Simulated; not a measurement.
Input (PBE/def2-TZVPD):

Input:
```yaml
crystal:
  periodic: [false, false, false]
  atoms:
    - {symbol: O, position_ang: [1.20658869, 0.36799909, 0.00068002]}
    - {symbol: C, position_ang: [0.00698858, 0.45955660, 0.00422978]}
    - {symbol: H, position_ang: [-0.47792835, 1.45963378, 0.01456184]}
    - {symbol: C, position_ang: [-0.93985031, -0.70428260, -0.00438795]}
    - {symbol: H, position_ang: [-0.39648042, -1.64711033, -0.01432287]}
    - {symbol: H, position_ang: [-1.58858758, -0.65218542, 0.87499826]}
    - {symbol: H, position_ang: [-1.59254277, -0.63597468, -0.87972837]}
basis:
  gaussian:
    orbitals: def2-TZVPD
hamiltonian:
  xc: {name: PBE}
total_charge: 1
magnetization: {spin_polarized: true, initial_magnetization: 1}
```

Output:

```
Functional definition: PBE
integrals: 0.04 GiB planned
736 factors; their error is unknown
mean field: 0.54 GiB planned
mean field evaluation 1: about -4160.7727 eV, gradient 5.4e1 eV
mean field evaluation 2: about -4147.2619 eV, gradient 7.6e1 eV
mean field evaluation 4: about -4172.3716 eV, gradient 7.5e0 eV
mean field evaluation 8: about -4172.6030 eV, gradient 2.5e-1 eV
mean field evaluation 16: about -4172.5748 eV, gradient 6.6e-4 eV
mean field -4172.57478178 eV, -153.3392949575 hartree, gradient 9.3e-6 eV, S^2 0.754074; 0 other end points of the search recorded, 0 dependent functions left out
reference -4172.57481757 eV, -153.3392962729 hartree; 12, 11 occupied and 138, 139 virtual orbitals, 736 factors
Total energy: -4172.57481757 eV, -153.3392962729 hartree
```
